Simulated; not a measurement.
# A workflow on C5H6 (SMILES C#CC(=C)C)

We compute a series of 16 runs (HF/STO-3G, UHF/STO-3G, HF/3-21G, UHF/3-21G, HF/6-31G*, B3LYP/6-31G*, PBE/def2-SVP, MP2/6-31G*) of C5H6. 

Program for the calculation: unnamed code.

### 1 Starting point

The species is C5H6 (11 atoms), typed as a singlet with charge 0. SMILES: `C#CC(=C)C`. The shape is that of a PBE0-D4/def2-TZVP optimisation. The run starts from this shape.

Bond lengths: C1–C2 1.203 Å, C2–C3 1.426 Å, C3–C4 1.335 Å, C3–C5 1.500 Å, C1–H6 1.064 Å, C4–H7 1.084 Å, C4–H8 1.082 Å, C5–H9 1.093 Å, C5–H10 1.093 Å, C5–H11 1.090 Å. Some angles: C1–C2–C3 177.6°, C2–C3–C4 120.8°, C2–C3–C5 116.1°, C4–C3–C5 123.1°, C2–C1–H6 179.2°, C3–C4–H7 120.7°, C3–C4–H8 121.4°, C3–C5–H9 110.6°, C3–C5–H10 110.6°, C3–C5–H11 110.8°.

### 2 A geometry optimisation at HF/STO-3G (run 1)

The input, job.yaml:

```yaml
crystal:
  periodic: [false, false, false]
  atoms:
    - symbol: C
      position_ang: [-1.345100, 1.765600, 1.023600]
    - symbol: C
      position_ang: [-0.786700, 0.836000, 0.502900]
    - symbol: C
      position_ang: [-0.073000, -0.237900, -0.105500]
    - symbol: C
      position_ang: [-0.718400, -1.309500, -0.570900]
    - symbol: C
      position_ang: [1.416500, -0.080200, -0.182900]
    - symbol: H
      position_ang: [-1.852900, 2.580700, 1.482100]
    - symbol: H
      position_ang: [-0.174900, -2.125300, -1.033200]
    - symbol: H
      position_ang: [-1.795300, -1.393800, -0.500600]
    - symbol: H
      position_ang: [1.842600, 0.040200, 0.816500]
    - symbol: H
      position_ang: [1.678700, 0.815000, -0.752400]
    - symbol: H
      position_ang: [1.874100, -0.947800, -0.659100]
basis:
  gaussian: {orbitals: STO-3G}
hamiltonian: {xc: hf}
relax: {f_tol: 0.002}
output: {orbitals: {seedname: orbitals}}
```

Started as:

```sh
$ dft run job.yaml --threads 1 --pin off --max-ram 3480MiB --events-out events.jsonl --progress --plain --runs-dir runs
```

Output:

```text
Warning: RAYON_NUM_THREADS=1 ignored (pool sized by the plan → 1); use --threads N
The last accepted step is kept in runs//last_step.txt (removed where the run ends without a failure and the disk answers)
[... 74 lines left out ...]
Total energy: -5180.82109444 eV, -190.3916635341 hartree
[... 11 lines left out ...]
Dipole moment:     0.063640    -0.037978    -0.025516 e Å
```

Wall time 5.4 s (1 thread of Arm Neoverse V2, shared host).

Step by step:

```
step  energy from the first frame kept (eV)  largest force (eV/Å)
   1                                 0.0000                6.1400
   2                                -0.1204                1.9649
   3                                -0.1343                0.2220
   4                                -0.1271                0.7128
   5                                -0.1353                0.0500
   6                                -0.1355                0.0662
   7                                -0.1356                0.0204
   8                                -0.1357                0.0081
   9                                -0.1357                0.0023
  10                                -0.1357                0.0006
```

After the run. Bond lengths: C1–C2 1.172 Å, C2–C3 1.464 Å, C3–C4 1.317 Å, C3–C5 1.529 Å, C1–H6 1.064 Å, C4–H7 1.081 Å, C4–H8 1.081 Å, C5–H9 1.088 Å, C5–H10 1.088 Å, C5–H11 1.085 Å. Some angles: C1–C2–C3 179.6°, C2–C3–C4 121.1°, C2–C3–C5 115.8°, C4–C3–C5 123.0°, C2–C1–H6 179.9°, C3–C4–H7 121.6°, C3–C4–H8 122.1°, C3–C5–H9 110.5°, C3–C5–H10 110.5°, C3–C5–H11 110.5°.

### 3 Vibrational wavenumbers at HF/STO-3G (run 2)

The input, molecule.yaml:

```yaml
crystal:
  periodic: [false, false, false]
  atoms:
    - {symbol: C, position_ang: [-1.368222, 1.762137, 1.023578]}
    - {symbol: C, position_ang: [-0.798391, 0.869663, 0.520616]}
    - {symbol: C, position_ang: [-0.077393, -0.239759, -0.105971]}
    - {symbol: C, position_ang: [-0.717399, -1.296219, -0.563836]}
    - {symbol: C, position_ang: [1.441550, -0.085702, -0.188310]}
    - {symbol: H, position_ang: [-1.886622, 2.571713, 1.479972]}
    - {symbol: H, position_ang: [-0.191859, -2.119597, -1.027915]}
    - {symbol: H, position_ang: [-1.792563, -1.389580, -0.497636]}
    - {symbol: H, position_ang: [1.867295, 0.021941, 0.806709]}
    - {symbol: H, position_ang: [1.703273, 0.801281, -0.760730]}
    - {symbol: H, position_ang: [1.885931, -0.952877, -0.665977]}
basis:
  gaussian: {orbitals: STO-3G}
phonons: {temperatures: {t_min: 298.15, t_max: 298.15, t_step: 1}}
hamiltonian: {xc: hf}
```

Started as:

```sh
$ dft run molecule.yaml --threads 1 --pin off --max-ram 3480MiB --events-out events.jsonl --progress --plain --runs-dir runs
```

Output:

```text
Warning: RAYON_NUM_THREADS=1 ignored (pool sized by the plan → 1); use --threads N
[... 357 lines left out ...]
Total energy: -5180.82108235 eV, -190.3916630896 hartree
[... 11 lines left out ...]
Dipole moment:     0.063639    -0.037978    -0.025516 e Å
Vibrations: 160.66 218.48 309.44 430.90 639.80 655.23 865.27 899.56 937.59 944.23 1114.95 1140.86 1217.20 1270.99 1502.81 1690.52 1728.71 1811.78 1820.75 2038.66 2669.26 3564.08 3658.23 3734.62 3758.72 3816.67 3946.10 cm⁻¹, zero-point energy 2.885488 eV
```

Wall time 27 s (1 thread of Arm Neoverse V2, shared host).

Runs 3 to 14 aren't shown in full; the table further down has their settings and results.

### 4 A geometry optimisation at MP2/6-31G(d) (Cartesian functions) (run 15)

The input, job.yaml:

```yaml
crystal:
  periodic: [false, false, false]
  atoms:
    - {symbol: C, position_ang: [-1.345100, 1.765600, 1.023600]}
    - {symbol: C, position_ang: [-0.786700, 0.836000, 0.502900]}
    - {symbol: C, position_ang: [-0.073000, -0.237900, -0.105500]}
    - {symbol: C, position_ang: [-0.718400, -1.309500, -0.570900]}
    - {symbol: C, position_ang: [1.416500, -0.080200, -0.182900]}
    - {symbol: H, position_ang: [-1.852900, 2.580700, 1.482100]}
    - {symbol: H, position_ang: [-0.174900, -2.125300, -1.033200]}
    - {symbol: H, position_ang: [-1.795300, -1.393800, -0.500600]}
    - {symbol: H, position_ang: [1.842600, 0.040200, 0.816500]}
    - {symbol: H, position_ang: [1.678700, 0.815000, -0.752400]}
    - {symbol: H, position_ang: [1.874100, -0.947800, -0.659100]}
basis:
  gaussian:
    orbitals: "6-31G*"
output: {orbitals: {seedname: orbitals}}
total_charge: 0
correlation:
  method: mp2
relax:
  f_tol: 0.002
```

Started as:

```sh
$ dft run job.yaml --threads 1 --pin off --max-ram 3480MiB --events-out events.jsonl --progress --plain --runs-dir runs
```

Output:

```text
Warning: RAYON_NUM_THREADS=1 ignored (pool sized by the plan → 1); use --threads N
[... 1 set-up line as earlier in the session ...]
[... 29 lines left out ...]
5 core orbitals not correlated: weight in the atoms' cores, before any rotation towards them, 1.000 or more for the frozen orbitals, at most 0.000 for the correlated occupied ones
[... 32 lines left out ...]
5 core orbitals not correlated: weight in the atoms' cores, before any rotation towards them, 1.000 or more for the frozen orbitals, at most 0.000 for the correlated occupied ones
[... 31 lines left out ...]
Dipole moment:     0.070823    -0.020981    -0.017788 e Å
Checks for a lower state left out: cluster_reference
```

It took 22 s on 1 thread of Arm Neoverse V2, shared host; peak memory 0.19 GiB.

Steps, from the record of the run:

```
step  energy from the first frame kept (eV)  largest force (eV/Å)
   1                                 0.0000                2.0052
   2                                -0.0284                0.1114
   3                                -0.0289                0.0364
   4                                -0.0289                0.0057
   5                                -0.0289                0.0140
   6                                -0.0289                0.0048
   7                                -0.0290                0.0032
   8                                -0.0290                0.0015
```

After the run. Bond lengths: C1–C2 1.223 Å, C2–C3 1.435 Å, C3–C4 1.347 Å, C3–C5 1.507 Å, C1–H6 1.067 Å, C4–H7 1.086 Å, C4–H8 1.085 Å, C5–H9 1.094 Å, C5–H10 1.094 Å, C5–H11 1.093 Å. Some angles: C1–C2–C3 177.8°, C2–C3–C4 120.5°, C2–C3–C5 116.4°, C4–C3–C5 123.0°, C2–C1–H6 178.9°, C3–C4–H7 120.8°, C3–C4–H8 121.6°, C3–C5–H9 110.6°, C3–C5–H10 110.6°, C3–C5–H11 110.5°.

### 5 The harmonic vibrations at MP2/6-31G(d) (Cartesian functions) (run 16)

The input, in.yaml:

```yaml
basis:
  gaussian:
    orbitals: "6-31G*"
crystal:
  periodic: [false, false, false]
  atoms:
    - {symbol: C, position_ang: [-1.362276, 1.785774, 1.034978]}
    - {symbol: C, position_ang: [-0.788794, 0.843296, 0.506498]}
    - {symbol: C, position_ang: [-0.067646, -0.235661, -0.105069]}
    - {symbol: C, position_ang: [-0.720438, -1.316240, -0.573726]}
    - {symbol: C, position_ang: [1.429797, -0.081882, -0.185193]}
    - {symbol: H, position_ang: [-1.880776, 2.597863, 1.492684]}
    - {symbol: H, position_ang: [-0.179545, -2.135625, -1.037164]}
    - {symbol: H, position_ang: [-1.799543, -1.402814, -0.503720]}
    - {symbol: H, position_ang: [1.859638, 0.030957, 0.814873]}
    - {symbol: H, position_ang: [1.695318, 0.811841, -0.758248]}
    - {symbol: H, position_ang: [1.879865, -0.954510, -0.665413]}
correlation:
  method: mp2
total_charge: 0
phonons:
  temperatures: {t_min: 298.15, t_max: 298.15, t_step: 1}
```

Started as:

```sh
$ dft run in.yaml --threads 1 --pin off --max-ram 3480MiB --events-out events.jsonl --progress --plain --runs-dir runs
```

Output:

```text
Warning: RAYON_NUM_THREADS=1 ignored (pool sized by the plan → 1); use --threads N
[... 26 lines left out ...]
5 core orbitals not correlated: weight in the atoms' cores, before any rotation towards them, 1.000 or more for the frozen orbitals, at most 0.000 for the correlated occupied ones
[... 159 lines left out ...]
5 core orbitals not correlated: weight in the atoms' cores, before any rotation towards them, 1.000 or more for the frozen orbitals, at most 0.000 for the correlated occupied ones
[... 158 lines left out ...]
5 core orbitals not correlated: weight in the atoms' cores, before any rotation towards them, 1.000 or more for the frozen orbitals, at most 0.000 for the correlated occupied ones
[... 161 lines left out ...]
Dipole moment:     0.070823    -0.020981    -0.017788 e Å
[... 1 line left out ...]
Checks for a lower state left out: cluster_reference
```

Wall time 2.6 min (1 thread of Arm Neoverse V2, shared host); peak memory 0.21 GiB.

### 6 Overview of the runs

```
run                               level  walk f tol         task         temperatures  partner  energy (Eh)  dipole moment (D)  wall time
  1                           HF/STO-3G       0.002     optimise                    –     base  -190.391664               0.38      5.4 s
  2                           HF/STO-3G           –  frequencies  (298.15, 298.15, 1)     base  -190.391663               0.38       27 s
  3                          UHF/STO-3G           –       energy                    –   cation  -190.141509                  –     0.26 s
  4                          UHF/STO-3G           –     optimise                    –   cation  -190.163609                  –      3.9 s
  5                            HF/3-21G       0.002     optimise                    –     base  -191.678775               0.48      6.3 s
  6                            HF/3-21G           –  frequencies  (298.15, 298.15, 1)     base  -191.678775               0.48       32 s
  7                           UHF/3-21G           –       energy                    –   cation  -191.380628                  –     0.72 s
  8                           UHF/3-21G           –     optimise                    –   cation  -191.391521                  –      7.2 s
  9     HF/6-31G* (Cartesian functions)       0.002     optimise                    –     base  -192.746915               0.43       12 s
 10     HF/6-31G* (Cartesian functions)           –  frequencies  (298.15, 298.15, 1)     base  -192.746915               0.43       76 s
 11  B3LYP/6-31G* (Cartesian functions)       0.002     optimise                    –     base  -194.052894               0.43       22 s
 12  B3LYP/6-31G* (Cartesian functions)           –  frequencies  (298.15, 298.15, 1)     base  -194.052894               0.43    2.3 min
 13                        PBE/def2-SVP       0.002     optimise                    –     base  -193.645339               0.51       16 s
 14                        PBE/def2-SVP           –  frequencies  (298.15, 298.15, 1)     base  -193.645339               0.51       95 s
 15    MP2/6-31G* (Cartesian functions)       0.002     optimise                    –     base  -193.377421               0.36       22 s
 16    MP2/6-31G* (Cartesian functions)           –  frequencies  (298.15, 298.15, 1)     base  -193.377421               0.36    2.6 min
```

### 7 What came out

```
                                                                          quantity          value
                                                  run 16, MP2/6-31G*: total energy  -193.37742 Eh
                            run 16, MP2/6-31G*: dipole moment (correlated density)         0.36 D
                   run 16, MP2/6-31G*: correlation energy (5 core orbitals frozen)     -634.2 mEh
                                      run 16, MP2/6-31G*: largest force on an atom     0.002 eV/Å
                                    run 16, MP2/6-31G*: lowest harmonic wavenumber       179 cm⁻¹
                                   run 16, MP2/6-31G*: highest harmonic wavenumber      3519 cm⁻¹
                                             run 16, MP2/6-31G*: zero-point energy   236.3 kJ/mol
                     vertical ionisation energy (to the doublet cation), HF/STO-3G       6.807 eV
                      vertical ionisation energy (to the doublet cation), HF/3-21G       8.113 eV
adiabatic ionisation energy (to the doublet cation, no zero-point term), HF/STO-3G       6.206 eV
 adiabatic ionisation energy (to the doublet cation, no zero-point term), HF/3-21G       7.817 eV
```

At HF/STO-3G: removing an electron at fixed nuclei costs 6.81 eV (657 kJ/mol). At HF/3-21G: removing an electron at fixed nuclei costs 8.11 eV (187 kcal/mol). At HF/STO-3G: the adiabatic ionisation energy (to the doublet cation, no zero-point term) is 6.21 eV (143 kcal/mol). Its partner is spin-contaminated (⟨S²⟩ = 1.01). At HF/3-21G: the adiabatic ionisation energy (to the doublet cation, no zero-point term) is 7.82 eV (754 kJ/mol). Its partner is spin-contaminated (⟨S²⟩ = 0.90). Totals of different functionals can't be ranked against each other. Spin contamination: run 3 ⟨S²⟩ = 0.88, run 4 ⟨S²⟩ = 1.01, run 7 ⟨S²⟩ = 0.87, run 8 ⟨S²⟩ = 0.90. All runs together took 10 min, the longest 2.6 min.
